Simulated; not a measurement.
We consider rock-salt SrTe, described by r²SCAN+rVV10 (PAW).

Settings: plane-wave cutoff 500 eV, 8×8×8 k mesh, gaussian smearing 0.02 eV, scalar-relativistic PAW data made under PBE.

Cell (relaxed at this level):

```yaml
crystal:
  lattice:
    - [0.00000, 3.33348, 3.33348]
    - [3.33348, 0.00000, 3.33348]
    - [3.33348, 3.33348, 0.00000]
  atoms:
    - { symbol: Sr, position: [0.00000, 0.00000, 0.00000] }
    - { symbol: Te, position: [0.50000, 0.50000, 0.50000] }
```

Q: Estimate the band gap that the calculation returns.

A: 
band gap: 2.08 eV (on the SCF k mesh)

Spin–orbit coupling is not included; with these elements it can move the gap by several tenths of an eV or more.

Static lattice: no zero-point or thermal effects.

Cost on a shared machine: very roughly 23 core-seconds.
